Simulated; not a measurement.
# How the smallest direct gap on the k points sampled of Cd₂P₃I (C2/c, No. 15; cell taken from a computed entry) moves with the method

No measured value is used here.

```
level (code)         value (eV)
-------------------  ----------
LDA               1.42
PBEsol             [?]
r²SCAN+SOC        1.92
HSE06+SOC         2.32
PBE0              2.99
```

Problem. Complete the blanks.

Solution. 
- PBEsol, value (eV): 1.48

At these levels the smallest gap is indirect and lower: LDA 0.98, PBEsol 1.03, r²SCAN+SOC 1.50, HSE06+SOC 1.83, PBE0 2.47 eV. Computed values are for a static lattice. Spin–orbit coupling is included only where a level's name says +SOC; with heavier elements it mostly lowers gaps and can invert bands.  Values are at the PBEsol cell. Cutoffs and k meshes differ between the levels. The program's density-functional and Hartree–Fock values are scalar-relativistic unless marked +SOC, with PAW data made under PBE.
